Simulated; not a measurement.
Nudged elastic band run: CH5SSi

Input file:

```yaml
crystal:
  periodic: [false, false, false]
  atoms:
    - { symbol: C, position_ang: [-0.931738, 1.01046, -0.305124] }
    - { symbol: S, position_ang: [0.723044, 0.814536, 0.660343] }
    - { symbol: Si, position_ang: [1.393787, -1.237165, -0.042019] }
    - { symbol: H, position_ang: [-1.589242, 0.156739, -0.096085] }
    - { symbol: H, position_ang: [-0.721417, 1.091168, -1.379137] }
    - { symbol: H, position_ang: [-1.382594, 1.939791, 0.064679] }
    - { symbol: H, position_ang: [2.414588, -1.66084, 1.003227] }
    - { symbol: H, position_ang: [0.185772, -2.171789, 0.038316] }
magnetization:
  spin_polarized: true
  initial_magnetization: 1
basis:
  gaussian: { orbitals: "6-31G" }
hamiltonian:
  xc: blyp
  dispersion: d4
neb:
  order_check: false
  images: 5
  f_tol: 0.03
  max_iterations: 60
  final_atoms:
    - { symbol: C, position_ang: [-0.96803758, 0.9880789, -0.24286576] }
    - { symbol: S, position_ang: [0.6861, 0.79869094, 0.72480692] }
    - { symbol: Si, position_ang: [0.98374015, -1.4489897, 0.61269265] }
    - { symbol: H, position_ang: [-1.78086439, 0.51997859, 0.32683426] }
    - { symbol: H, position_ang: [-0.87337855, 0.53279711, -1.23734747] }
    - { symbol: H, position_ang: [-1.13925616, 2.0681578, -0.33052779] }
    - { symbol: H, position_ang: [2.46164711, -1.6373531, 0.92198652] }
    - { symbol: H, position_ang: [0.72224941, -1.87846054, -0.83137934] }
  initial_path:
    images:
      - { positions_ang: [[-0.931738, 1.01046, -0.305124], [0.723044, 0.814536, 0.660343], [1.393787, -1.237165, -0.042019], [-1.589242, 0.156739, -0.096085], [-0.721417, 1.091168, -1.379137], [-1.382594, 1.939791, 0.064679], [2.414588, -1.66084, 1.003227], [0.185772, -2.171789, 0.038316]] }
      - { positions_ang: [[-0.90308972, 0.9788636, -0.28283722], [0.66967958, 0.78964745, 0.70169801], [1.31641451, -1.24659734, 0.08477657], [-1.59111579, 0.18718067, -0.06103287], [-0.69093335, 1.00561079, -1.36295439], [-1.35090433, 1.9550475, 0.00511049], [2.48200054, -1.61187518, 0.92206159], [0.16014855, -2.11497748, -0.06262217]] }
      - { positions_ang: [[-0.87444143, 0.94726721, -0.26055044], [0.61631517, 0.76475891, 0.74305301], [1.23904202, -1.25602969, 0.21157214], [-1.59298957, 0.21762233, -0.02598074], [-0.6604497, 0.92005357, -1.34677178], [-1.31921467, 1.97030399, -0.05445802], [2.54941307, -1.56291036, 0.84089617], [0.13452511, -2.05816596, -0.16356035]] }
      - { positions_ang: [[-0.84579315, 0.91567081, -0.23826365], [0.56295075, 0.73987036, 0.78440802], [1.16166954, -1.26546203, 0.3383677], [-1.59486336, 0.248064, 0.0090714], [-0.62996605, 0.83449636, -1.33058917], [-1.287525, 1.98556049, -0.11402653], [2.61682561, -1.51394554, 0.75973076], [0.10890166, -2.00135444, -0.26449852]] }
      - { positions_ang: [[-0.88654129, 0.93980684, -0.23979769], [0.6040005, 0.75947722, 0.76454098], [1.10235974, -1.32663792, 0.42980935], [-1.6568637, 0.3387022, 0.11499235], [-0.71110355, 0.73392994, -1.2995086], [-1.23810205, 2.01309293, -0.18619362], [2.56509944, -1.5550814, 0.81381601], [0.31335091, -1.96038981, -0.45345879]] }
      - { positions_ang: [[-0.92728943, 0.96394287, -0.24133173], [0.64505025, 0.77908408, 0.74467395], [1.04304995, -1.38781381, 0.521251], [-1.71886404, 0.42934039, 0.22091331], [-0.79224105, 0.63336352, -1.26842803], [-1.18867911, 2.04062537, -0.2583607], [2.51337328, -1.59621725, 0.86790127], [0.51780016, -1.91942518, -0.64241907]] }
      - { positions_ang: [[-0.96803758, 0.9880789, -0.24286576], [0.6861, 0.79869094, 0.72480692], [0.98374015, -1.4489897, 0.61269265], [-1.78086439, 0.51997859, 0.32683426], [-0.87337855, 0.53279711, -1.23734747], [-1.13925616, 2.0681578, -0.33052779], [2.46164711, -1.6373531, 0.92198652], [0.72224941, -1.87846054, -0.83137934]] }
```

Run as:

```bash
$ dft run input.yaml --threads 1 --pin off --max-ram 2048MiB --backend cpu --events-out ev --progress --plain --runs-dir out
```

Output, in part (warnings, iteration lines, the closing report on the highest movable image, with atoms numbered from 0):

```
NEB end point (image 0): max|allowed force component| = 1.455e-2 eV/Å (the criterion of neb.relax_end_points is 1.000e-2)
NEB end point (image 6): max|allowed force component| = 5.597e-3 eV/Å (the criterion of neb.relax_end_points is 1.000e-2)
NEB iter   1: max|band force component| = 3.599e0 eV/Å  barrier→ = 1.0829 eV  barrier← = 1.0830 eV  Δτ_max = 0.1998 Å  (175 SCF iters)
NEB iter   2: max|band force component| = 1.561e0 eV/Å  barrier→ = 0.5579 eV  barrier← = 0.5580 eV  Δτ_max = 0.1429 Å  (143 SCF iters)
NEB iter   3: max|band force component| = 6.260e-1 eV/Å  barrier→ = 0.4168 eV  barrier← = 0.4168 eV  Δτ_max = 0.0948 Å  (136 SCF iters)
NEB iter   4: max|band force component| = 6.973e-1 eV/Å  barrier→ = 0.3604 eV  barrier← = 0.3605 eV  CI = image 3  Δτ_max = 0.1479 Å  (136 SCF iters)
NEB iter   5: max|band force component| = 1.770e-1 eV/Å  barrier→ = 0.4415 eV  barrier← = 0.4416 eV  CI = image 3  Δτ_max = 0.0303 Å  (139 SCF iters)
NEB iter   6: max|band force component| = 5.691e-2 eV/Å  barrier→ = 0.4395 eV  barrier← = 0.4395 eV  CI = image 3  Δτ_max = 0.0440 Å  (127 SCF iters)
NEB iter   7: max|band force component| = 6.553e-2 eV/Å  barrier→ = 0.4374 eV  barrier← = 0.4375 eV  CI = image 3  Δτ_max = 0.0220 Å  (134 SCF iters)
NEB iter   8: max|band force component| = 7.052e-2 eV/Å  barrier→ = 0.4363 eV  barrier← = 0.4364 eV  CI = image 3  Δτ_max = 0.0220 Å  (130 SCF iters)
NEB iter   9: max|band force component| = 6.763e-2 eV/Å  barrier→ = 0.4353 eV  barrier← = 0.4353 eV  CI = image 3  Δτ_max = 0.0439 Å  (129 SCF iters)
NEB iter  10: max|band force component| = 5.634e-2 eV/Å  barrier→ = 0.4331 eV  barrier← = 0.4332 eV  CI = image 3  Δτ_max = 0.0439 Å  (129 SCF iters)
NEB iter  11: max|band force component| = 4.355e-2 eV/Å  barrier→ = 0.4309 eV  barrier← = 0.4309 eV  CI = image 3  Δτ_max = 0.0439 Å  (127 SCF iters)
NEB iter  12: max|band force component| = 4.379e-2 eV/Å  barrier→ = 0.4286 eV  barrier← = 0.4286 eV  CI = image 3  Δτ_max = 0.0220 Å  (132 SCF iters)
NEB iter  13: max|band force component| = 4.077e-2 eV/Å  barrier→ = 0.4275 eV  barrier← = 0.4275 eV  CI = image 3  Δτ_max = 0.0439 Å  (118 SCF iters)
NEB iter  14: max|band force component| = 4.201e-2 eV/Å  barrier→ = 0.4254 eV  barrier← = 0.4254 eV  CI = image 3  Δτ_max = 0.0634 Å  (126 SCF iters)
NEB iter  15: max|band force component| = 3.857e-2 eV/Å  barrier→ = 0.4228 eV  barrier← = 0.4229 eV  CI = image 3  Δτ_max = 0.0598 Å  (123 SCF iters)
NEB iter  16: max|band force component| = 3.310e-2 eV/Å  barrier→ = 0.4209 eV  barrier← = 0.4209 eV  CI = image 3  Δτ_max = 0.0579 Å  (129 SCF iters)
NEB iter  17: max|band force component| = 2.540e-2 eV/Å  barrier→ = 0.4194 eV  barrier← = 0.4194 eV  CI = image 3  Δτ_max = 0.0425 Å  (127 SCF iters)
NEB iter  18: max|band force component| = 1.200e-1 eV/Å  barrier→ = 0.4185 eV  barrier← = 0.4186 eV  CI = image 3  Δτ_max = 0.0599 Å  (26 SCF iters)
NEB iter  19: max|band force component| = 1.366e-2 eV/Å  barrier→ = 0.4181 eV  barrier← = 0.4182 eV  CI = image 3  Δτ_max = 0.0324 Å  (238 SCF iters)
NEB iter  20: max|band force component| = 1.011e-1 eV/Å  barrier→ = 0.4178 eV  barrier← = 0.4179 eV  CI = image 3  Δτ_max = 0.0381 Å  (27 SCF iters)
NEB iter  21: max|band force component| = 3.398e-2 eV/Å  barrier→ = 0.4179 eV  barrier← = 0.4179 eV  CI = image 3  Δτ_max = 0.0139 Å  (126 SCF iters)
NEB iter  22: max|band force component| = 2.071e-2 eV/Å  barrier→ = 0.4177 eV  barrier← = 0.4177 eV  CI = image 3  Δτ_max = 0.0000 Å  (255 SCF iters)
Total energy: -19827.12774776 eV, -728.6335054203 hartree
Atom 0 at    -0.911653     1.056407    -0.342321 Å, force    -0.000316    -0.003756    -0.003420 eV/Å
Atom 1 at     0.434332     0.722321     1.013606 Å, force     0.002444     0.002372     0.002260 eV/Å
Atom 2 at     1.178399    -1.302973     0.451904 Å, force    -0.007124     0.002767     0.005227 eV/Å
Atom 3 at    -1.651197     0.245843    -0.337698 Å, force     0.000236     0.000047    -0.000773 eV/Å
Atom 4 at    -0.426869     1.146050    -1.322008 Å, force     0.000015     0.000790    -0.000409 eV/Å
Atom 5 at    -1.382440     2.004456    -0.050616 Å, force     0.001627     0.000697     0.001920 eV/Å
Atom 6 at     2.649336    -1.499232     0.251938 Å, force     0.001324     0.000802    -0.003296 eV/Å
Atom 7 at     0.202294    -2.429971     0.279395 Å, force     0.001794    -0.003718    -0.001509 eV/Å
Dipole moment:    -0.203309    -0.094226    -0.315576 e Å
```

The run converged. The band force fell under the threshold earlier too, but the program's further tests of the path sent the band on. A vibrational analysis at the climbing image gives one clearly imaginary mode, 625i cm⁻¹: a first-order saddle point. Limits of this set-up: no polarisation functions.

Final band (atoms are numbered from 1 in the order of the input):

| image | path coordinate (Å) | energy (kJ/mol) | height of Si3 over the plane of its neighbours (Å) |
| --- | --- | --- | --- |
| 0 | 0.00 | 0.0 | 0.64 |
| 1 | 0.48 | 2.0 | 0.62 |
| 2 | 0.96 | 10.6 | 0.49 |
| 3 | 1.43 | 40.3 | 0.00 |
| 4 | 2.21 | 7.4 | -0.59 |
| 5 | 2.99 | 1.6 | -0.63 |
| 6 | 3.77 | 0.0 | -0.64 |

Time of the run: 4.7 min on 1 thread of Intel(R) Xeon(R) Processor @ 2.70GHz, with other jobs on the host, peak memory 0.12 GiB.
